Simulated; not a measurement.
Reaction: C3H4 (SMILES C=C=C) → C3H3 (SMILES [CH]=C=C, doublet) + H (doublet) (the C-H bond breaks)
Each species at its own B3LYP-D3(BJ)/def2-TZVP minimum.

Total energies in hartree. UHF or UKS for unpaired electrons; spin-orbit terms are left out. Correlated methods leave the cores frozen. No relativity. For partners of very few electrons the exact lower level stands in for a higher one. The UHF reference of C3H3 ([CH]=C=C, doublet) is spin-contaminated (<S^2> up to 0.21 over the pure value in the sets run).

```csv
species,HF/cc-pVTZ,CCSD(T)/cc-pVTZ,HF/cc-pVQZ,CCSD(T)/cc-pVQZ,CCSD(T)/cc-pVDZ,CCSDT(Q)/cc-pVDZ
1: C3H4 (SMILES C=C=C),-115.90585,-116.43320,-115.91336,-116.46652,-116.31406,-116.31602
"2: C3H3 (SMILES [CH]=C=C, doublet)",-115.29335,-115.77806,-115.30065,-115.81044,-115.66330,-115.66591
3: H (doublet),-0.49981,-0.49981,-0.49995,-0.49995,-0.49928,-0.49928
```

Work out the bond dissociation energy (enthalpy at 298 K, B3LYP-D3(BJ) rigid-rotor harmonic-oscillator terms) in kcal/mol: take Hartree-Fock from cc-pVQZ, extrapolate the CCSD(T) correlation energy as X^-3 (X = 3, 4), and add CCSDT(Q) - CCSD(T) in cc-pVDZ. The further terms named in the bracket sum to -0.01137 hartree. 1 hartree = 627.51 kcal/mol.


Species 1: correlation (64·(-0.55316) - 27·(-0.52735))/37 = -0.57199; step -0.00196; E1 = -115.91336 + (-0.57199) + (-0.00196) = -116.48731
Species 2: correlation (64·(-0.50979) - 27·(-0.48471))/37 = -0.52809; step -0.00261; E2 = -115.30065 + (-0.52809) + (-0.00261) = -115.83135
Species 3: correlation (64·(0.00000) - 27·(0.00000))/37 = 0.00000; step +0.00000; E3 = -0.49995 + (0.00000) + (+0.00000) = -0.49995
-1·E1 +1·E2 +1·E3 -0.01137 = 0.14464 hartree = 90.8 kcal/mol.
